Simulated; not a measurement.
Molecular dynamics of CH$_{5}$ClSi

input.yaml

```yaml
crystal:
  periodic: [false, false, false]
  atoms:
    - { symbol: Si, position_ang: [-0.454991, -1.165516, -0.545928] }
    - { symbol: Cl, position_ang: [1.40357, -2.056185, -0.210447] }
    - { symbol: H, position_ang: [-0.382563, 0.194727, -1.169076] }
    - { symbol: C, position_ang: [0.091969, 0.863694, 0.17194] }
    - { symbol: H, position_ang: [-1.242954, -1.266843, 0.699345] }
    - { symbol: H, position_ang: [0.7307, 0.541083, 0.995129] }
    - { symbol: H, position_ang: [-0.810168, 1.357245, 0.533872] }
    - { symbol: H, position_ang: [0.664337, 1.531897, -0.474738] }
basis:
  gaussian: { orbitals: "6-31G*" }
hamiltonian:
  xc: cam_b3lyp
md:
  timestep: 0.5
  n_steps: 200
  ensemble: nve
  temperature: 100.0
  initial_velocities: maxwell_boltzmann
  seed: 4712
```

Launched with:

```bash
$ dft run input.yaml --threads 2 --pin off --max-ram 3072MiB --backend cpu --events-out ev --progress --plain --runs-dir out
```

It starts at the highest image of a converged band. Of that band: Neighbouring images differ by up to 1.6 eV, so the band resolves the path poorly. A vibrational analysis at the climbing image gives one clearly imaginary mode, 1361i cm⁻¹: a first-order saddle point.

Output, in part (one step line in 4, the closing report, with atoms numbered from 0):

```
md step     0: t =     0.00 fs  T =   100.0 K  F+E_penalty+E_count = -21515.67502024 eV  E_kin = 0.077556 eV  conserved = -21515.59746424 eV  (25 SCF iters)
md step     4: t =     2.00 fs  T =    76.7 K  F+E_penalty+E_count = -21515.65666113 eV  E_kin = 0.059494 eV  conserved = -21515.59716714 eV  (25 SCF iters)
md step     8: t =     4.00 fs  T =    70.8 K  F+E_penalty+E_count = -21515.65214604 eV  E_kin = 0.054913 eV  conserved = -21515.59723291 eV  (24 SCF iters)
md step    12: t =     6.00 fs  T =    74.4 K  F+E_penalty+E_count = -21515.65506142 eV  E_kin = 0.057714 eV  conserved = -21515.59734788 eV  (25 SCF iters)
md step    16: t =     8.00 fs  T =    58.5 K  F+E_penalty+E_count = -21515.64257482 eV  E_kin = 0.045399 eV  conserved = -21515.59717574 eV  (25 SCF iters)
md step    20: t =    10.00 fs  T =    58.4 K  F+E_penalty+E_count = -21515.64257981 eV  E_kin = 0.045277 eV  conserved = -21515.59730258 eV  (26 SCF iters)
md step    24: t =    12.00 fs  T =    51.8 K  F+E_penalty+E_count = -21515.63736224 eV  E_kin = 0.040158 eV  conserved = -21515.59720424 eV  (25 SCF iters)
md step    28: t =    14.00 fs  T =    61.3 K  F+E_penalty+E_count = -21515.64474057 eV  E_kin = 0.047553 eV  conserved = -21515.59718789 eV  (25 SCF iters)
md step    32: t =    16.00 fs  T =    90.7 K  F+E_penalty+E_count = -21515.66762869 eV  E_kin = 0.070381 eV  conserved = -21515.59724788 eV  (25 SCF iters)
md step    36: t =    18.00 fs  T =   142.6 K  F+E_penalty+E_count = -21515.70734429 eV  E_kin = 0.110567 eV  conserved = -21515.59677700 eV  (30 SCF iters)
md step    40: t =    20.00 fs  T =   340.7 K  F+E_penalty+E_count = -21515.86098717 eV  E_kin = 0.264250 eV  conserved = -21515.59673732 eV  (26 SCF iters)
md step    44: t =    22.00 fs  T =   690.2 K  F+E_penalty+E_count = -21516.13383285 eV  E_kin = 0.535301 eV  conserved = -21515.59853162 eV  (29 SCF iters)
md step    48: t =    24.00 fs  T =   705.3 K  F+E_penalty+E_count = -21516.14748752 eV  E_kin = 0.547021 eV  conserved = -21515.60046679 eV  (29 SCF iters)
md step    52: t =    26.00 fs  T =   720.9 K  F+E_penalty+E_count = -21516.15559519 eV  E_kin = 0.559124 eV  conserved = -21515.59647129 eV  (31 SCF iters)
md step    56: t =    28.00 fs  T =  1250.1 K  F+E_penalty+E_count = -21516.57077169 eV  E_kin = 0.969518 eV  conserved = -21515.60125416 eV  (28 SCF iters)
md step    60: t =    30.00 fs  T =  1044.4 K  F+E_penalty+E_count = -21516.40726158 eV  E_kin = 0.810011 eV  conserved = -21515.59725047 eV  (29 SCF iters)
md step    64: t =    32.00 fs  T =   968.3 K  F+E_penalty+E_count = -21516.34751709 eV  E_kin = 0.751009 eV  conserved = -21515.59650854 eV  (29 SCF iters)
md step    68: t =    34.00 fs  T =  1307.9 K  F+E_penalty+E_count = -21516.61201404 eV  E_kin = 1.014375 eV  conserved = -21515.59763869 eV  (29 SCF iters)
md step    72: t =    36.00 fs  T =  1587.2 K  F+E_penalty+E_count = -21516.83446830 eV  E_kin = 1.230990 eV  conserved = -21515.60347840 eV  (30 SCF iters)
md step    76: t =    38.00 fs  T =  1146.8 K  F+E_penalty+E_count = -21516.48192672 eV  E_kin = 0.889439 eV  conserved = -21515.59248745 eV  (26 SCF iters)
md step    80: t =    40.00 fs  T =  1648.4 K  F+E_penalty+E_count = -21516.88168354 eV  E_kin = 1.278396 eV  conserved = -21515.60328749 eV  (30 SCF iters)
md step    84: t =    42.00 fs  T =  1344.3 K  F+E_penalty+E_count = -21516.63965712 eV  E_kin = 1.042575 eV  conserved = -21515.59708213 eV  (31 SCF iters)
md step    88: t =    44.00 fs  T =  1217.9 K  F+E_penalty+E_count = -21516.54042500 eV  E_kin = 0.944565 eV  conserved = -21515.59586021 eV  (25 SCF iters)
md step    92: t =    46.00 fs  T =  1687.2 K  F+E_penalty+E_count = -21516.90826652 eV  E_kin = 1.308526 eV  conserved = -21515.59974093 eV  (30 SCF iters)
md step    96: t =    48.00 fs  T =  1610.7 K  F+E_penalty+E_count = -21516.85115435 eV  E_kin = 1.249199 eV  conserved = -21515.60195513 eV  (30 SCF iters)
md step   100: t =    50.00 fs  T =  1464.9 K  F+E_penalty+E_count = -21516.73429708 eV  E_kin = 1.136111 eV  conserved = -21515.59818641 eV  (31 SCF iters)
md step   104: t =    52.00 fs  T =  1775.7 K  F+E_penalty+E_count = -21516.97815856 eV  E_kin = 1.377169 eV  conserved = -21515.60098932 eV  (29 SCF iters)
md step   108: t =    54.00 fs  T =  1353.2 K  F+E_penalty+E_count = -21516.64550126 eV  E_kin = 1.049523 eV  conserved = -21515.59597778 eV  (30 SCF iters)
md step   112: t =    56.00 fs  T =  1471.0 K  F+E_penalty+E_count = -21516.73746242 eV  E_kin = 1.140852 eV  conserved = -21515.59661024 eV  (27 SCF iters)
md step   116: t =    58.00 fs  T =  1907.9 K  F+E_penalty+E_count = -21517.08287137 eV  E_kin = 1.479708 eV  conserved = -21515.60316294 eV  (31 SCF iters)
md step   120: t =    60.00 fs  T =  1392.1 K  F+E_penalty+E_count = -21516.67273324 eV  E_kin = 1.079670 eV  conserved = -21515.59306295 eV  (31 SCF iters)
md step   124: t =    62.00 fs  T =  1822.8 K  F+E_penalty+E_count = -21517.01806078 eV  E_kin = 1.413727 eV  conserved = -21515.60433351 eV  (31 SCF iters)
md step   128: t =    64.00 fs  T =  1647.2 K  F+E_penalty+E_count = -21516.87514659 eV  E_kin = 1.277497 eV  conserved = -21515.59764940 eV  (29 SCF iters)
md step   132: t =    66.00 fs  T =  1450.2 K  F+E_penalty+E_count = -21516.72065294 eV  E_kin = 1.124709 eV  conserved = -21515.59594443 eV  (26 SCF iters)
md step   136: t =    68.00 fs  T =  1863.8 K  F+E_penalty+E_count = -21517.04466297 eV  E_kin = 1.445486 eV  conserved = -21515.59917658 eV  (30 SCF iters)
md step   140: t =    70.00 fs  T =  1871.1 K  F+E_penalty+E_count = -21517.05389280 eV  E_kin = 1.451133 eV  conserved = -21515.60276020 eV  (30 SCF iters)
md step   144: t =    72.00 fs  T =  1649.8 K  F+E_penalty+E_count = -21516.87692062 eV  E_kin = 1.279511 eV  conserved = -21515.59740914 eV  (31 SCF iters)
md step   148: t =    74.00 fs  T =  1939.9 K  F+E_penalty+E_count = -21517.10555190 eV  E_kin = 1.504532 eV  conserved = -21515.60101944 eV  (31 SCF iters)
md step   152: t =    76.00 fs  T =  1529.5 K  F+E_penalty+E_count = -21516.78266940 eV  E_kin = 1.186181 eV  conserved = -21515.59648820 eV  (33 SCF iters)
md step   156: t =    78.00 fs  T =  1562.4 K  F+E_penalty+E_count = -21516.80834547 eV  E_kin = 1.211699 eV  conserved = -21515.59664673 eV  (34 SCF iters)
md step   160: t =    80.00 fs  T =  1915.9 K  F+E_penalty+E_count = -21517.08867988 eV  E_kin = 1.485900 eV  conserved = -21515.60277964 eV  (29 SCF iters)
md step   164: t =    82.00 fs  T =  1447.2 K  F+E_penalty+E_count = -21516.71598003 eV  E_kin = 1.122383 eV  conserved = -21515.59359732 eV  (32 SCF iters)
md step   168: t =    84.00 fs  T =  1807.2 K  F+E_penalty+E_count = -21517.00516599 eV  E_kin = 1.401559 eV  conserved = -21515.60360654 eV  (31 SCF iters)
md step   172: t =    86.00 fs  T =  1640.4 K  F+E_penalty+E_count = -21516.87004364 eV  E_kin = 1.272221 eV  conserved = -21515.59782219 eV  (32 SCF iters)
md step   176: t =    88.00 fs  T =  1460.2 K  F+E_penalty+E_count = -21516.72880921 eV  E_kin = 1.132445 eV  conserved = -21515.59636437 eV  (34 SCF iters)
md step   180: t =    90.00 fs  T =  1795.6 K  F+E_penalty+E_count = -21516.99170194 eV  E_kin = 1.392563 eV  conserved = -21515.59913870 eV  (33 SCF iters)
md step   184: t =    92.00 fs  T =  1786.7 K  F+E_penalty+E_count = -21516.98722167 eV  E_kin = 1.385676 eV  conserved = -21515.60154588 eV  (32 SCF iters)
md step   188: t =    94.00 fs  T =  1663.0 K  F+E_penalty+E_count = -21516.88853743 eV  E_kin = 1.289720 eV  conserved = -21515.59881727 eV  (33 SCF iters)
md step   192: t =    96.00 fs  T =  1861.5 K  F+E_penalty+E_count = -21517.04368473 eV  E_kin = 1.443721 eV  conserved = -21515.59996395 eV  (32 SCF iters)
md step   196: t =    98.00 fs  T =  1577.9 K  F+E_penalty+E_count = -21516.82105971 eV  E_kin = 1.223724 eV  conserved = -21515.59733530 eV  (32 SCF iters)
md step   200: t =   100.00 fs  T =  1588.7 K  F+E_penalty+E_count = -21516.82888812 eV  E_kin = 1.232156 eV  conserved = -21515.59673184 eV  (26 SCF iters)
Total energy: -21516.82900769 eV, -790.7288814022 hartree
Atom 0 at    -0.697193    -2.170921    -0.812528 Å, force     0.004246     0.228234    -0.635028 eV/Å
Atom 1 at     1.310604    -2.011409    -0.209693 Å, force    -0.285236    -0.123514     0.224497 eV/Å
Atom 2 at     0.203521     2.939032    -0.450247 Å, force     1.116583    -0.994873     2.774938 eV/Å
Atom 3 at     0.716028     2.617933     0.619654 Å, force    -0.079214     1.489756    -2.620284 eV/Å
Atom 4 at    -1.349052    -2.733704     0.430162 Å, force     0.280590    -0.091845     0.412682 eV/Å
Atom 5 at     1.033121     1.546892     0.557650 Å, force    -0.454255     0.860371     0.247703 eV/Å
Atom 6 at     0.003149     2.861334     1.446886 Å, force     0.698615    -0.405311    -0.650341 eV/Å
Atom 7 at     1.650277     3.279592     0.666799 Å, force    -1.281329    -0.962818     0.245835 eV/Å
Dipole moment:    -0.287319    -0.070042     0.037808 e Å
```

The run went to its last step. The conserved energy stayed within 0.88 meV per atom of its start (net change 0.091 meV per atom), so the integration is sound. The kinetic energy rose, since the run started high on the potential surface and went downhill. It ends in pieces (CH4 + ClHSi), so much of that is their flight and rotation, not heat. A run of 0.1 ps of so small a system gives no equilibrium averages. The orbitals stay closed-shell, which can raise the energy where a bond breaks towards radicals; this wasn't checked here.

Between its relaxed ends the band would form Si1–H3, Si1–C4 and break H3–C4. These pairs go: Si1–H3 1.50 → 5.20 Å, Si1–C4 2.22 → 5.19 Å, H3–C4 1.57 → 1.23 Å. In the last frame they stand as before the step (other bonds may differ from the relaxed reactants and products). It ends as CH4 + ClHSi. Pairs count as bonded within 1.25 times the sum of covalent radii (0.12 Å more for H–H).

Last frame:

```xyz
8
Properties=species:S:1:pos:R:3
Si -0.697 -2.171 -0.812
Cl 1.311 -2.011 -0.210
H 0.203 2.939 -0.450
C 0.716 2.618 0.620
H -1.349 -2.734 0.430
H 1.033 1.547 0.558
H 0.003 2.861 1.447
H 1.650 3.280 0.667
```

The run took 3 min on 2 threads of Intel(R) Xeon(R) 6975P-C (Granite Rapids), with other jobs on the host, peak memory 0.14 GiB.
